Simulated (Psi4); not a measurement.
# SiH4O2 (SMILES O[SiH2]O): levels of theory compared

Aim: a comparison of 3 runs (B2PLYP/def2-SVPD, OMP2/def2-SVPD, MP3/def2-SVPD) of SiH4O2. 

The results are computed with Psi4 1.11.

2 further runs of the same task are left out: 2 set aside as unsound or not needed.

## 1. The system as given

SiH4O2: 7 atoms, total charge 0, spin state singlet. As SMILES, `O[SiH2]O`. The O1–Si2 distance was set to 3.612 Å, away from the relaxed value. At this shape a bond of the SMILES string is far longer than usual.

Bond lengths: Si2–O3 1.642 Å, O1–H4 0.958 Å, Si2–H5 1.481 Å, Si2–H6 1.481 Å, O3–H7 0.958 Å. Angles: Si2–O3–H7 117.7°, O3–Si2–H5 103.9°, O3–Si2–H6 111.5°, H5–Si2–H6 112.9°.

## 2. The energy at B2PLYP/def2-SVPD (density fitting for correlation) (run 1)

The input, h4o2si.in:

```
memory 2200 mb

molecule {
  0 1
  O     -3.109044    -1.043154    -0.874731
  Si     0.051410     0.422210     0.079240
  O      1.274030    -0.668570     0.183160
  H     -3.180554    -1.414874    -1.755141
  H      0.526670     1.393040    -0.933360
  H     -0.229300     1.048860     1.391580
  H      1.219010    -1.336090     0.868560
  units angstrom
  symmetry c1
}

set {
  puream true
  e_convergence 1e-09
  d_convergence 1e-08
  scf_type pk
  dft_radial_points 99
  dft_spherical_points 590
  num_frozen_docc 7
}

e_tot = energy('b2plyp/def2-SVPD')
print_variables()
```

The run is started by

```console
psi4 -i h4o2si.in -o h4o2si.out -n 1
```

h4o2si.out:

```text
[...]
  Running in c1 symmetry.
[...]
  Nuclear repulsion =   91.885847298437767
[...]
  Multiplicity = 1
[...]
  Nalpha       = 17
  Nbeta        = 17
[...]
    Number of basis functions: 102
[...]
   @RKS iter   1:  -441.17290632286551   -5.71675e-01   9.12468e-03 ADIIS/DIIS
[...]
   @RKS iter  16:  -441.58578640089775   -6.36646e-12   7.12177e-09 DIIS
[...]
  @RKS Final Energy:  -441.58578640089775
   => Energetics <=
    Nuclear Repulsion Energy =             91.8858472984377670
    One-Electron Energy =                -792.1216927037717142
    Two-Electron Energy =                 277.4925999318394929
    DFT Exchange-Correlation Energy =     -18.8425409274032383
    Empirical Dispersion Energy =           0.0000000000000000
    VV10 Nonlocal Energy =                  0.0000000000000000
    Total Energy =                       -441.5857864008977458
[...]
 Multipole Moments:
 ------------------------------------------------------------------------------------
     Multipole            Electronic (a.u.)      Nuclear  (a.u.)        Total (a.u.)
 ------------------------------------------------------------------------------------
 L = 1.  Multiply by 2.5417464519 to convert [e a0] to [Debye]
 Dipole X            :          2.2775511            0.1804876            2.4580387
 Dipole Y            :          0.1427974            0.6493977            0.7921951
 Dipole Z            :          0.7035416            0.1449224            0.8484641
 Magnitude           :                                                    2.7183485
[...]
```

It took 30 s on 1 thread of Intel Xeon Platinum 8259CL at 2.50GHz (Skylake/Cascade Lake), shared host; peak memory 0.91 GiB.

## 3. The energy at OMP2/def2-SVPD (density fitting for correlation) (run 2)

The input, input.in:

```
memory 2200 mb

molecule {
  0 1
  O     -3.109044    -1.043154    -0.874731
  Si     0.051410     0.422210     0.079240
  O      1.274030    -0.668570     0.183160
  H     -3.180554    -1.414874    -1.755141
  H      0.526670     1.393040    -0.933360
  H     -0.229300     1.048860     1.391580
  H      1.219010    -1.336090     0.868560
  units angstrom
  symmetry c1
}

set puream true
set e_convergence 1e-09
set d_convergence 1e-08
set scf_type pk
set num_frozen_docc 7

e = energy('omp2/def2-SVPD')
```

The run is started by

```console
psi4 -i input.in -o input.out -n 1
```

input.out:

```text
[...]
  Running in c1 symmetry.
[...]
  Nuclear repulsion =   91.885847298437767
[...]
  Multiplicity = 1
[...]
  Nalpha       = 17
  Nbeta        = 17
[...]
    Number of basis functions: 102
[...]
   @RHF iter   1:  -440.33105857397288   -1.00480e+00   7.45747e-03 DIIS/ADIIS
[...]
   @RHF iter  17:  -440.61685714168635   -4.09273e-12   3.84471e-09 DIIS
[...]
  @RHF Final Energy:  -440.61685714168635
   => Energetics <=
    Nuclear Repulsion Energy =             91.8858472984377670
    One-Electron Energy =                -791.7236287170110245
    Two-Electron Energy =                 259.2209242768869331
    Total Energy =                       -440.6168571416863529
[...]
 Multipole Moments:
 ------------------------------------------------------------------------------------
     Multipole            Electronic (a.u.)      Nuclear  (a.u.)        Total (a.u.)
 ------------------------------------------------------------------------------------
 L = 1.  Multiply by 2.5417464519 to convert [e a0] to [Debye]
 Dipole X            :          3.0003911            0.1804876            3.1808787
 Dipole Y            :          0.5123029            0.6493977            1.1617007
 Dipole Z            :          0.9582994            0.1449224            1.1032219
 Magnitude           :                                                    3.5615497
[...]
	Warning: cc_lambda option is changed to TRUE
	For this residual convergence, default PCG convergence is:     1.00e-07
[...]
	DF-MP2 Total Energy (a.u.)         :  -441.16791379091882
[...]
	DF-MP2 Total Energy (a.u.)         :  -441.20179801888514
[...]
	DF-OMP2 Total Energy (a.u.)        :  -441.20179802018157
[...]
```

Wall time 41 s (1 thread of Intel Xeon Platinum 8259CL at 2.50GHz (Skylake/Cascade Lake), shared host); peak memory 0.39 GiB.

## 4. The energy at MP3/def2-SVPD (run 3)

The input, input.json:

```json
{
 "schema_name": "qcschema_input",
 "schema_version": 1,
 "molecule": {
  "schema_name": "qcschema_molecule",
  "schema_version": 2,
  "symbols": ["O", "Si", "O", "H", "H", "H", "H"],
  "geometry": [-5.87524167, -1.97127537, -1.65300202, 0.09715082, 0.79786127, 0.1497419, 2.40756777, -1.2634142, 0.34612224, -6.01037598, -2.67372436, -3.3167358, 0.99526206, 2.63246408, -1.76379478, -0.4333142, 1.98205814, 2.62970508, 2.30359504, -2.52484418, 1.64134052],
  "molecular_charge": 0,
  "molecular_multiplicity": 1,
  "fix_symmetry": "c1"
 },
 "driver": "energy",
 "model": {
  "method": "mp3",
  "basis": "def2-SVPD"
 },
 "keywords": {
  "puream": true,
  "e_convergence": 1e-09,
  "d_convergence": 1e-08,
  "scf_type": "pk",
  "num_frozen_docc": 7,
  "mp_type": "conv"
 }
}
```

The run is started by

```console
psi4 --qcschema input.json -n 1 --memory 2200MB
```

stdout:

```text
[...]
  Running in c1 symmetry.
[...]
  Nuclear repulsion =   91.885847331423506
[...]
  Multiplicity = 1
[...]
  Nalpha       = 17
  Nbeta        = 17
[...]
    Number of basis functions: 102
[...]
   @RHF iter   1:  -440.33105854115399   -1.00480e+00   7.45747e-03 ADIIS/DIIS
[...]
   @RHF iter  17:  -440.61685714207431   -3.58114e-12   3.84471e-09 DIIS
[...]
  @RHF Final Energy:  -440.61685714207431
   => Energetics <=
    Nuclear Repulsion Energy =             91.8858473314235056
    One-Electron Energy =                -791.7236287787243327
    Two-Electron Energy =                 259.2209243052265037
    Total Energy =                       -440.6168571420743092
[...]
 Multipole Moments:
 ------------------------------------------------------------------------------------
     Multipole            Electronic (a.u.)      Nuclear  (a.u.)        Total (a.u.)
 ------------------------------------------------------------------------------------
 L = 1.  Multiply by 2.5417464519 to convert [e a0] to [Debye]
 Dipole X            :          3.0003911            0.1804876            3.1808787
 Dipole Y            :          0.5123029            0.6493977            1.1617007
 Dipole Z            :          0.9582994            0.1449224            1.1032219
 Magnitude           :                                                    3.5615497
[...]
	SCS-MP2 Total Energy (a.u.)        :  -441.16204233999065
	SOS-MP2 Total Energy (a.u.)        :  -441.15900201005405
[...]
	SOS-PI-MP2 Total Energy (a.u.)     :  -441.20070546143711
[...]
	MP2 Total Energy (a.u.)            :  -441.16812299986373
[...]
	SCS-MP3 Total Energy (a.u.)        :  -441.16018307960729
[...]
	MP3 Total Energy (a.u.)            :  -441.16068595833030
[...]
```

The result, in JSON:

```text
{
 "driver": "energy",
 "model": {
  "method": "mp3",
  "basis": "def2-SVPD"
 },
 "success": true,
 "return_result": -441.1606859583303,
 "properties": {
  "calcinfo_nbasis": 102,
  "calcinfo_nmo": 102,
  "calcinfo_nalpha": 17,
  "calcinfo_nbeta": 17,
  "calcinfo_natom": 7,
  "nuclear_repulsion_energy": 91.8858473314235,
  "return_energy": -441.1606859583303,
  "scf_one_electron_energy": -791.7236287787243,
  "scf_two_electron_energy": 259.2209243052265,
  "scf_dipole_moment": [3.180878728467575, 1.1617006721446055, 1.1032218664639306],
  "scf_total_energy": -440.6168571420743,
  "scf_iterations": 17,
  "mp2_same_spin_correlation_energy": -0.13423134395884284,
  "mp2_opposite_spin_correlation_energy": -0.41703451383058965,
  "mp2_singles_energy": 0.0,
  "mp2_doubles_energy": -0.5512658577894325,
  "mp2_correlation_energy": -0.5512658577894172,
  "mp2_total_energy": -441.1681229998637
 }
}
```

Wall time 17 s (1 thread of Intel Xeon Platinum 8259CL at 2.50GHz (Skylake/Cascade Lake), shared host); peak memory 0.96 GiB.

## 5. All runs side by side

```csv
run,level,integration grid,fitting correlation,energy (Eh),HOMO energy (eV),LUMO energy (eV),HOMO–LUMO gap (eV),wall time
1,B2PLYP/def2-SVPD (density fitting for correlation),99 radial × 590 angular,density fitting,-441.782858,-7.07,-3.44,3.63,30 s
2,OMP2/def2-SVPD (density fitting for correlation),–,density fitting,-441.201798,-8.23,-1.70,6.52,41 s
3,MP3/def2-SVPD,–,none,-441.160686,-8.23,-1.70,6.52,17 s
```

## 6. Results

| quantity | value |
| --- | --- |
| run 3: total energy | -441.16069 Eh |
| run 3: HOMO energy (Hartree–Fock orbitals) | -8.23 eV |
| run 3: LUMO energy (Hartree–Fock orbitals) | -1.70 eV |
| run 3: HOMO–LUMO gap (Hartree–Fock orbitals) | 6.52 eV |
| run 3: correlation energy (7 core orbitals frozen) | -543.8 mEh |

What this shows: In runs 1, 2, 3 a closed-shell determinant meets a far-stretched bond, which it describes badly. All runs together took 89 s, the longest 41 s.
